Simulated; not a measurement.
Born–Oppenheimer molecular dynamics of C$_{2}$H$_{7}$B (10 atoms, charge 0, multiplicity 1). It goes on from the last frame of an earlier run, with new velocities.

Level of theory: RKS B3LYP/6-31G.

```json
{
  "ensemble": "NVT, Langevin thermostat",
  "time step": "0.5 fs",
  "steps asked": "250",
  "set temperature": "500 K",
  "friction": "0.001 /fs",
  "seed": "420982"
}
```

Frames 5 fs apart, positions in Å, forces in eV/Å.

Velocities at 40.0 fs (Å/ps):

```
B -0.70 6.54 3.57
C -1.59 -10.07 3.33
H 21.75 -15.70 9.00
H 5.65 22.75 -22.61
H -27.70 -13.64 -9.88
H -8.30 18.26 -11.36
C 3.54 2.70 -0.99
H -3.86 16.72 -15.84
H 30.66 -14.96 2.64
H -8.14 -1.07 -0.06
```

```xyz
10
Properties=species:S:1:pos:R:3:forces:R:3 time_fs=40.0 energy_less_start_eV=0.270 T=301
B -0.143 0.156 0.133 -0.32 -0.52 0.29
C -0.011 -0.151 1.670 0.31 -0.65 1.50
H 0.236 0.808 2.158 -0.09 0.11 0.05
H -0.750 -0.672 2.382 0.55 0.61 -1.61
H 0.958 -0.709 1.817 -0.52 0.20 -0.25
H 0.752 0.826 -0.314 0.12 -0.07 0.06
C -1.274 -0.112 -0.906 -0.35 1.45 -1.61
H -0.799 -0.187 -2.000 -1.38 -0.15 2.16
H -2.200 -0.729 -0.722 1.29 0.10 -0.25
H -1.694 0.977 -0.876 0.40 -1.09 -0.34
10
Properties=species:S:1:pos:R:3:forces:R:3 time_fs=45.0 energy_less_start_eV=0.058 T=446
B -0.148 0.184 0.151 0.36 0.10 -0.39
C -0.010 -0.189 1.688 0.98 1.72 -1.27
H 0.333 0.727 2.204 -0.20 -0.08 0.06
H -0.816 -0.602 2.223 -1.24 -0.77 0.54
H 0.864 -0.821 1.755 0.50 -0.71 0.11
H 0.715 0.898 -0.341 0.04 -0.22 0.50
C -1.255 -0.087 -0.923 -0.15 -0.01 2.74
H -0.923 -0.136 -1.892 1.22 -0.52 -2.63
H -2.000 -0.830 -0.731 -0.58 -0.58 0.20
H -1.719 0.882 -0.909 -0.93 1.07 0.14
10
Properties=species:S:1:pos:R:3:forces:R:3 time_fs=50.0 energy_less_start_eV=0.157 T=382
B -0.146 0.214 0.160 0.57 0.38 -0.10
C 0.001 -0.209 1.687 -1.17 -1.52 -0.47
H 0.397 0.636 2.267 -0.24 -0.20 0.18
H -1.009 -0.638 2.108 2.03 0.71 -0.37
H 0.815 -1.025 1.709 -1.10 0.86 0.14
H 0.697 0.934 -0.266 0.56 0.30 0.07
C -1.240 -0.059 -0.914 -1.09 -0.92 -1.69
H -0.903 -0.178 -2.042 -0.18 0.40 2.20
H -1.866 -0.986 -0.719 0.18 1.16 -0.06
H -1.890 0.889 -0.932 0.44 -1.17 0.11
10
Properties=species:S:1:pos:R:3:forces:R:3 time_fs=55.0 energy_less_start_eV=0.009 T=498
B -0.126 0.251 0.165 0.88 1.10 -0.06
C -0.004 -0.246 1.672 0.81 1.52 -1.68
H 0.417 0.510 2.353 -0.10 -0.21 -0.18
H -0.928 -0.581 1.969 -2.57 -0.75 1.37
H 0.612 -1.114 1.687 1.09 -0.95 0.05
H 0.768 1.018 -0.163 -0.24 -0.23 -0.12
C -1.246 -0.048 -0.921 0.55 -0.11 1.22
H -0.852 -0.171 -1.909 0.41 0.35 -0.85
H -1.734 -0.971 -0.698 -0.85 -0.88 0.32
H -2.007 0.741 -0.923 0.01 0.17 -0.06
10
Properties=species:S:1:pos:R:3:forces:R:3 time_fs=60.0 energy_less_start_eV=0.054 T=442
B -0.088 0.306 0.171 -0.41 0.39 0.25
C -0.015 -0.273 1.636 -1.97 -2.09 0.76
H 0.424 0.349 2.423 0.15 0.15 -0.26
H -1.087 -0.595 2.015 1.73 0.61 -0.60
H 0.543 -1.275 1.670 -0.38 1.11 -0.23
H 0.808 1.074 -0.084 -0.16 -0.05 -0.41
C -1.245 -0.045 -0.906 0.77 -1.13 0.50
H -0.725 -0.087 -1.908 -0.97 0.01 0.64
H -1.716 -1.045 -0.636 0.64 0.74 -0.51
H -2.128 0.623 -0.925 0.61 0.27 -0.13
10
Properties=species:S:1:pos:R:3:forces:R:3 time_fs=65.0 energy_less_start_eV=0.004 T=479
B -0.059 0.368 0.183 -1.42 -0.89 0.26
C -0.057 -0.328 1.608 1.62 1.59 0.21
H 0.458 0.219 2.429 0.04 0.13 -0.58
H -1.012 -0.510 1.990 -2.08 -0.51 0.42
H 0.451 -1.275 1.602 0.44 -0.94 -0.37
H 0.811 1.119 -0.097 0.19 0.31 -0.28
C -1.225 -0.061 -0.874 1.19 1.40 -0.70
H -0.742 -0.012 -1.901 -0.75 -0.32 0.81
H -1.612 -1.042 -0.655 -0.04 -0.73 -0.02
H -2.140 0.586 -0.939 0.81 -0.03 0.25
10
Properties=species:S:1:pos:R:3:forces:R:3 time_fs=70.0 energy_less_start_eV=0.023 T=475
B -0.058 0.418 0.196 -0.47 -1.06 -0.44
C -0.083 -0.363 1.589 -0.75 0.15 -0.03
H 0.504 0.140 2.349 0.16 0.12 0.51
H -1.169 -0.489 1.976 1.66 -0.08 -0.60
H 0.400 -1.373 1.447 -0.61 0.61 0.04
H 0.826 1.196 -0.165 -0.58 -0.29 0.45
C -1.183 -0.064 -0.843 0.73 -0.40 0.09
H -0.869 0.011 -1.867 0.76 -0.09 -0.89
H -1.489 -1.127 -0.690 -0.08 0.73 0.21
H -2.048 0.580 -0.900 -0.82 0.32 0.67
10
Properties=species:S:1:pos:R:3:forces:R:3 time_fs=75.0 energy_less_start_eV=0.095 T=409
B -0.072 0.447 0.197 -0.20 -1.50 0.27
C -0.105 -0.387 1.569 1.77 1.22 -0.73
H 0.558 0.067 2.337 -0.55 -0.55 -0.04
H -1.121 -0.507 1.880 -0.82 -0.04 0.63
H 0.254 -1.403 1.306 0.09 0.23 0.18
H 0.735 1.242 -0.149 0.19 0.43 0.30
C -1.131 -0.069 -0.816 -0.80 1.28 -3.06
H -0.850 0.013 -1.966 -0.31 0.06 2.13
H -1.390 -1.117 -0.674 -0.42 -0.10 0.28
H -2.075 0.598 -0.744 1.04 -1.03 0.04
10
Properties=species:S:1:pos:R:3:forces:R:3 time_fs=80.0 energy_less_start_eV=0.113 T=387
B -0.086 0.449 0.202 0.83 0.01 0.48
C -0.106 -0.387 1.533 -1.19 -0.04 -0.22
H 0.529 -0.104 2.352 0.33 0.14 0.51
H -1.171 -0.534 1.883 0.79 0.42 -0.06
H 0.119 -1.402 1.191 0.50 -0.31 0.13
H 0.671 1.361 -0.063 -0.19 -0.19 0.30
C -1.093 -0.056 -0.833 -0.44 -1.49 2.46
H -0.856 0.047 -1.816 0.51 0.54 -3.14
H -1.369 -1.099 -0.610 0.15 -0.07 -0.28
H -1.986 0.460 -0.566 -1.28 0.99 -0.18
10
Properties=species:S:1:pos:R:3:forces:R:3 time_fs=85.0 energy_less_start_eV=0.307 T=234
B -0.079 0.451 0.216 0.70 1.05 0.19
C -0.116 -0.384 1.497 0.16 -2.02 1.75
H 0.514 -0.262 2.412 -0.09 0.42 -0.89
H -1.150 -0.491 1.900 0.20 0.17 -0.31
H 0.083 -1.431 1.108 0.03 0.61 0.54
H 0.593 1.442 0.075 -0.05 -0.18 -0.07
C -1.065 -0.060 -0.834 -1.52 0.52 -1.86
H -0.832 0.154 -1.985 -0.86 -0.44 2.51
H -1.329 -1.113 -0.620 0.27 0.08 -0.71
H -2.044 0.454 -0.459 1.16 -0.22 -1.15
10
Properties=species:S:1:pos:R:3:forces:R:3 time_fs=90.0 energy_less_start_eV=0.222 T=287
B -0.064 0.468 0.237 -0.43 -0.04 -0.25
C -0.123 -0.413 1.489 0.15 -0.34 0.58
H 0.512 -0.318 2.340 0.80 0.73 0.67
H -1.138 -0.414 1.879 -0.57 -0.09 0.05
H 0.060 -1.403 1.122 -0.06 -1.19 -0.19
H 0.524 1.489 0.196 0.28 0.39 -0.29
C -1.057 -0.061 -0.856 0.51 -0.74 2.66
H -0.943 0.210 -1.820 0.79 0.94 -3.64
H -1.248 -1.130 -0.777 -0.01 -0.21 -0.04
H -1.952 0.432 -0.553 -1.45 0.56 0.45
10
Properties=species:S:1:pos:R:3:forces:R:3 time_fs=95.0 energy_less_start_eV=0.252 T=287
B -0.058 0.491 0.261 -0.72 -0.39 -0.43
C -0.124 -0.460 1.500 0.13 -0.40 0.90
H 0.616 -0.236 2.321 -0.92 -0.31 -0.49
H -1.216 -0.372 1.870 1.53 -0.20 -0.14
H 0.003 -1.530 1.149 -0.13 0.93 0.56
H 0.498 1.579 0.259 -0.25 -0.55 -0.17
C -1.044 -0.061 -0.862 -0.68 2.02 -2.86
H -0.948 0.343 -1.988 0.31 -0.78 2.23
H -1.164 -1.162 -0.951 -0.09 0.61 0.40
H -2.042 0.451 -0.607 0.82 -0.92 0.01
```

Of the whole run (125 fs, mean temperature of the second half 406 K): The mean temperature of the second half is 19 % below the set value. A run of 0.12 ps of so small a system gives no equilibrium averages. Limits of this set-up: no polarisation functions.

Time of the run: 5.9 min on 1 thread of Arm Neoverse V1, on a shared host, peak memory 0.093 GiB.
